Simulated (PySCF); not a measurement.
Molecule: SMILES [C-]#[N+]C=C, C3H3N.

Atoms are numbered as in `[C-:1]#[N+:2][CH:3]=[CH2:4]` (H(Xn): hydrogen on atom n). Ha(C4) is cis to N2; Hb(C4) is trans to N2.

Geometry PBE0-D3(BJ)/def2-SVP throughout; GIAO in PySCF 2.14.0 with density-fitted response routines, gas phase, one conformer, non-relativistic; equivalent atoms averaged; basis pcSseg-2.

(1) How do the shifts δ (against TMS, NH3 at the same level) depend on the functional? (ppm; last column core-seconds on shared hosts with different chips, so compare them loosely; the GGAs took longer than the global hybrids here, which isn't the general rule, and the cause wasn't traced)

(2) Which nucleus moves most, in ppm?

Results:

(1) 
| functional | kind | C1 | C3 | C4 | N2 | H(C3) | Ha(C4) | Hb(C4) | core-s |
| --- | --- | --- | --- | --- | --- | --- | --- | --- | --- |
| HF | Hartree–Fock | 203.4 | 130.8 | 128.4 | 185.3 | 6.01 | 5.76 | 5.39 | 3.9 |
| LDA | LDA | 201.2 | 132.2 | 136.3 | 222.6 | 6.15 | 5.89 | 5.60 | 11 |
| PBE | GGA | 191.5 | 127.4 | 129.9 | 210.8 | 6.09 | 5.76 | 5.45 | 13 |
| BLYP | GGA | 189.4 | 127.1 | 128.8 | 210.5 | 6.06 | 5.70 | 5.35 | 14 |
| BP86 | GGA | 190.0 | 127.2 | 129.5 | 208.4 | 6.07 | 5.75 | 5.44 | 13 |
| OPBE | GGA | 185.7 | 123.7 | 126.0 | 202.3 | 6.12 | 5.77 | 5.50 | 14 |
| KT2 | GGA | 174.7 | 120.2 | 120.9 | 197.5 | 6.02 | 5.58 | 5.21 | 13 |
| KT3 | GGA | 173.9 | 119.0 | 119.5 | 194.4 | 6.02 | 5.56 | 5.21 | 16 |
| B97-D | GGA | 183.6 | 123.7 | 125.1 | 200.4 | 6.05 | 5.68 | 5.35 | 18 |
| B3LYP | global hybrid | 194.4 | 129.7 | 130.5 | 206.0 | 6.05 | 5.73 | 5.40 | 11 |
| PBE0 | global hybrid | 196.6 | 130.2 | 131.4 | 204.7 | 6.08 | 5.80 | 5.50 | 11 |
| mPW1PW91 | global hybrid | 196.7 | 130.3 | 131.4 | 204.0 | 6.07 | 5.78 | 5.48 | 11 |
| WP04 | global hybrid | 194.5 | 129.0 | 130.3 | 192.8 | 5.82 | 5.53 | 5.28 | 9 |
| B97-2 | global hybrid | 191.2 | 127.4 | 128.2 | 199.0 | 6.05 | 5.74 | 5.43 | 8.1 |
| BHandHLYP | global hybrid | 199.7 | 131.5 | 131.1 | 199.1 | 6.03 | 5.76 | 5.42 | 8.1 |
| CAM-B3LYP | range-separated hybrid | 199.0 | 133.2 | 133.2 | 205.2 | 6.08 | 5.81 | 5.48 | 11 |
| wB97X-D | range-separated hybrid | 196.0 | 132.4 | 132.2 | 202.5 | 6.06 | 5.81 | 5.52 | 12 |
| LC-wPBE | range-separated hybrid | 205.7 | 137.0 | 137.1 | 201.1 | 6.10 | 5.92 | 5.66 | 16 |

(2) N2 (isocyanide nitrogen): from 185.3 ppm with HF to 222.6 ppm with LDA. The smallest spread is 0.33 ppm, at H(C3). Proton shifts span only some 12 ppm, so a few tenths of a ppm matter as much there as several ppm in carbon.

Hardware used for the timed runs behind this: one thread of Arm Neoverse V1 or Intel Xeon Platinum 8488C. The machines were shared with other jobs.
